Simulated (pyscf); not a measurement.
H₂P–PH₂ (SMILES PP) + GaH₃ (SMILES [GaH3]) → H₂P–PH–GaH₂ (SMILES P[PH][GaH2]) + H₂ (SMILES [H][H]), a four-centre exchange (singlet surface; H–P, Ga–H broken, Ga–P, H–H formed). Optimised with ωB97X-D3(BJ)/def2-SVP in PySCF. Energies in eV from the separated reactants.

AM1 to PM7: differences of heats of formation from MOPAC, which are fitted to 298 K values and so differ in kind from electronic energies by zero-point and thermal terms. 

In single points PM7 puts the saddle at 2.78 eV and the reaction energy at +1.61 eV. Should these be trusted to within a few kcal/mol? Compare with ωB97M-D3(BJ)/def2-TZVP.

ωB97M-D3(BJ)/def2-TZVP gives ΔE‡ = 1.16 eV and ΔE = -0.37 eV. PM7 lies 1.62 eV over it in the barrier and 1.98 eV over it in the reaction energy, so on this step it does not hold to within 0.13 eV. ωB97M-D3(BJ)/def2-TZVP has limits of its own. On the reactant side the descent ends in an adduct with a Ga–P contact (not fully relaxed), 0.86 eV under the separated species and 1.78 eV under the saddle at ωB97X-D3(BJ)/def2-TZVP. What is counted as formed (Ga–P) is already present as a longer contact in the reactant adduct; forming that adduct is a step of its own. At ωB97X-D3(BJ)/def2-TZVP the barrier from the zero used here is 0.92 eV. H₂P–PH–GaH₂ is closed by a dative Ga–P contact. H₂P–PH–GaH₂ lies 0.38 eV over its isomer H₂P–GaH–PH₂ (electronic energy, ωB97M-D3(BJ)/def2-TZVP). This is the saddle that the search found; another between the same sides may lie lower. In the def2 sets elements up to Kr have no core potential.
